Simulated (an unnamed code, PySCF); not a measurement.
Molecule: trimethyl(trifluoromethyl)silane, C4H9F3Si (charge 0, singlet). SMILES: C[Si](C)(C)C(F)(F)F
Coordinates optimised at B3LYP-D3(BJ)/def2-TZVP (unnamed code):
```xyz
17

C     -2.0170     0.1972    -0.9979
Si    -0.5948     0.5923     0.1460
C      0.1995     2.2370    -0.2430
C     -1.0606     0.4317     1.9472
C      0.7603    -0.7570    -0.1866
F      1.1959    -0.7533    -1.4758
F      1.8662    -0.5889     0.5883
F      0.3128    -2.0185     0.0592
H     -2.8260     0.9196    -0.8679
H     -2.4189    -0.7973    -0.7963
H     -1.7020     0.2298    -2.0424
H      1.0696     2.4132     0.3919
H     -0.5079     3.0531    -0.0783
H      0.5254     2.2797    -1.2837
H     -0.1968     0.5990     2.5930
H     -1.4578    -0.5616     2.1634
H     -1.8258     1.1650     2.2124
```
Charge 0, spin multiplicity 1.


Property: enthalpy of formation at 298 K (from the atomisation energy, B3LYP-D3(BJ)/def2-TZVP harmonic zero-point and thermal terms from PySCF, and the atoms' enthalpies of formation in the G2/97 table, which holds older values for B and Si; no spin-orbit terms, and no core term in the frozen-core levels), in kcal/mol. Cores are frozen in the correlated levels unless marked. Open shells are spin-unrestricted. No spin-orbit coupling. No relativistic terms. The coupled-cluster limit lacks core correlation, which all-electron functionals hold. CBS(X,Y): correlation extrapolated as X^-3; Hartree-Fock from the larger set. [CCSD(T)-MP2]/basis is that difference in the basis named.

| level | program | enthalpy of formation at 298 K (kcal/mol) |
|---|---|---|
| HF/STO-3G | unnamed code | -33.4 |

### Question
Estimate the value at RI-MP2/CBS(aug-cc-pV(T+d)Z,aug-cc-pV(Q+d)Z)+[CCSD(T)-MP2]/aug-cc-pV(T+d)Z as computed with the unnamed code.

### Answer
-202.6 kcal/mol, so HF/STO-3G differs from it by 169.2 kcal/mol.
